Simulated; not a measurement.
**C3H6F2: comparison of dispersion corrections from a Python script**

Wanted for C3H6F2: a comparison of dispersion corrections.

Computed with the Python package of the program. The levels of theory stand in the script.

**1. Starting point**

Bond lengths: C1–C2 1.504 Å, C2–F3 1.339 Å, C2–C4 1.541 Å, C4–F5 1.328 Å, C1–H6 1.153 Å, C1–H7 1.051 Å, C1–H8 1.085 Å, C2–H9 1.079 Å, C4–H10 1.142 Å, C4–H11 1.067 Å. Angles (14 of 18 angles, heavy atoms first): C1–C2–F3 106.7°, C1–C2–C4 112.3°, F3–C2–C4 106.8°, C2–C4–F5 111.1°, C1–C2–H9 112.6°, F3–C2–H9 104.7°, C4–C2–H9 113.1°, C2–C1–H6 107.7°, C2–C1–H7 113.9°, C2–C1–H8 109.1°, C2–C4–H10 106.1°, C2–C4–H11 110.8°, F5–C4–H10 107.4°, F5–C4–H11 114.1°.

c3h6f2.xyz, read by the script:

```xyz
11

C    -0.85510    0.06690    0.95020
C     0.11790    0.55440   -0.08740
F     1.10920    1.16650    0.57210
C     0.75780   -0.60250   -0.87820
F     1.44240   -0.14690   -1.92130
H    -1.25890    0.98830    1.51290
H    -0.43310   -0.58790    1.65620
H    -1.72450   -0.35080    0.45420
H    -0.30250    1.31890   -0.72230
H    -0.10820   -1.22620   -1.28460
H     1.32040   -1.23780   -0.23130
```

**2. The script**

Contents of c3h6f2.py:

```python
'''Dispersion corrections for C3H6F2.'''

import dft as az

BASIS_SET = 'def2-SVP'

system = az.Crystal.molecule_from_extxyz('c3h6f2.xyz')

calc = system.calculation().basis(gaussian=BASIS_SET)
for name in ['pbe', 'b3lyp']:
    for correction in ('d3bj', 'd4'):
        rep = calc.functional(name, dispersion=correction).run().report
        print(f'{name:8s} {correction:5s} total {rep["free_energy_ev"]:.5f} eV, of which dispersion {1000 * rep["dispersion"]["energy"]["ev"]:.2f} meV')
```

**3. The calls as engine input**

The package turns the script's settings into the engine's input (first run):

```yaml
crystal:
  periodic: [false, false, false]
  atoms:
    - { symbol: C, position_ang: [-0.8551, 0.0669, 0.9502] }
    - { symbol: C, position_ang: [0.1179, 0.5544, -0.0874] }
    - { symbol: F, position_ang: [1.1092, 1.1665, 0.5721] }
    - { symbol: C, position_ang: [0.7578, -0.6025, -0.8782] }
    - { symbol: F, position_ang: [1.4424, -0.1469, -1.9213] }
    - { symbol: H, position_ang: [-1.2589, 0.9883, 1.5129] }
    - { symbol: H, position_ang: [-0.4331, -0.5879, 1.6562] }
    - { symbol: H, position_ang: [-1.7245, -0.3508, 0.4542] }
    - { symbol: H, position_ang: [-0.3025, 1.3189, -0.7223] }
    - { symbol: H, position_ang: [-0.1082, -1.2262, -1.2846] }
    - { symbol: H, position_ang: [1.3204, -1.2378, -0.2313] }
basis:
  gaussian:
    orbitals: def2-SVP
hamiltonian:
  xc: pbe
  dispersion: d3bj
```

**4. The run**

Launch:

```bash
> python c3h6f2.py
```

Standard output:

```text
pbe      d3bj  total -8626.06524 eV, of which dispersion -176.76 meV
pbe      d4    total -8626.04987 eV, of which dispersion -161.39 meV
b3lyp    d3bj  total -8635.92434 eV, of which dispersion -292.82 meV
b3lyp    d4    total -8635.88798 eV, of which dispersion -256.46 meV
```

Wall time 10 s (1 thread of Arm Neoverse V2, shared host); peak memory 0.23 GiB.

**5. Inputs of later runs**

The engine's inputs for the other runs:

Run 2, against run 1:

```diff
@@ -20 +20 @@
-  dispersion: d3bj
+  dispersion: d4
```

Run 3, against run 1:

```diff
@@ -19 +19 @@
-  xc: pbe
+  xc: b3lyp
```

Run 4, against run 1:

```diff
@@ -19,2 +19,2 @@
-  xc: pbe
-  dispersion: d3bj
+  xc: b3lyp
+  dispersion: d4
```

**6. The runs side by side**

From the records of these 4 runs:

```csv
run,functional,dispersion,energy (eV),SCF cycles,CPU time (s)
1,pbe,d3bj,-8626.0652,18,2.5
2,pbe,d4,-8626.0499,18,2.5
3,b3lyp,d3bj,-8635.9243,16,2.5
4,b3lyp,d4,-8635.8880,16,2.6
```

Totals under unlike functionals or potentials can't be compared directly.

**7. Outcome**

| quantity | value |
| --- | --- |
| dispersion energy | -292.82 to -161.39 meV |
| runs compared | 4 |

In words: The dispersion term depends on the functional it is damped for, so it isn't a property of the molecule alone. All 4 runs converged (16 to 18 cycles). The geometry is a force-field or estimated start, not a minimum of this method, and the basis set is short of its limit. D4 holds the three-body term, and d3bj doesn't. b3lyp holds the VWN-RPA fit, as in Gaussian; the form of ORCA and Turbomole is b3lyp5.
